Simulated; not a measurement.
The gradient vanishes at this geometry of SiH2.

```xyz
3

Si     0.0000     0.0000     0.0000
H      0.0000     0.0000     1.4667
H      0.0000     0.0000    -1.4667
```
Charge 0, spin multiplicity 1.

Problem. Minimum or saddle, according to frozen-core full CI/cc-pVDZ, restricted?

Solution. Saddle of order 2, 1439i, 1439i cm⁻¹. Vibrational wavenumbers (cm⁻¹): 1439i, 1439i, 2284, 2407. The lowest imaginary mode moves mainly H2, H3. Stepping along it and relaxing lowers the energy by 66.5 kcal/mol: the bonds are kept, in a shape that is bent, 92° (that point against this one: H–Si 1.53 against 1.47 Å; sorted bond angles differing by up to 88°), and the point group is then C2v (minimum). Full CI is exact only within this basis and frozen core, and gives the lowest state of the symmetry of its starting determinant.
